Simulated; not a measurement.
Input for the program: R-BHLYP/def2-TZVPP on C2H4O (SMILES CC=O).

Input:
```yaml
crystal:
  periodic: [false, false, false]
  atoms:
    - {symbol: C, position_ang: [-0.64746983, -0.04027409, 0.00205550]}
    - {symbol: C, position_ang: [0.85146950, 0.02389995, -0.00519348]}
    - {symbol: O, position_ang: [1.57847531, -0.93036001, -0.09637827]}
    - {symbol: H, position_ang: [-1.02660755, 0.40732474, 0.92551436]}
    - {symbol: H, position_ang: [-0.99269934, -1.06855893, -0.08575329]}
    - {symbol: H, position_ang: [-1.04147926, 0.56149995, -0.82227494]}
    - {symbol: H, position_ang: [1.27831118, 1.04646842, 0.08203014]}
basis:
  gaussian:
    orbitals: def2-TZVPP
hamiltonian:
  xc: {name: BHLYP}
scf: {lower_state_search: off}
```

The log:

```
WARN dft: RAYON_NUM_THREADS=1 ignored (pool sized by the plan → 1); use --threads N
Functional definition: BHLYP
these checks for a lower state are left out or cut short: stability, starts, cluster_reference, orbital_swaps, neighbouring_geometries, increment
integrals: 0.04 GiB planned
855 factors; their error is unknown
mean field: 0.49 GiB planned
mean field evaluation 1: about -4180.9792 eV, gradient 4.7e1 eV
mean field evaluation 2: about -4180.3815 eV, gradient 5.3e1 eV
mean field evaluation 4: about -4185.2163 eV, gradient 1.9e0 eV
mean field evaluation 8: about -4185.2408 eV, gradient 7.9e-2 eV
mean field evaluation 16: about -4185.2408 eV, gradient 2.8e-6 eV
mean field -4185.24083125 eV, -153.8047636903 hartree, gradient 2.8e-6 eV, S^2 0.000000; 0 other end points of the search recorded, 0 dependent functions left out
reference -4185.24097955 eV, -153.8047691403 hartree; 12, 12 occupied and 137, 137 virtual orbitals, 855 factors
Total energy: -4185.24097955 eV, -153.8047691403 hartree
Checks for a lower state left out: stability, starts, cluster_reference, orbital_swaps, neighbouring_geometries, increment
```

The run converged.

Cost: around 1.3 core-seconds (rough).
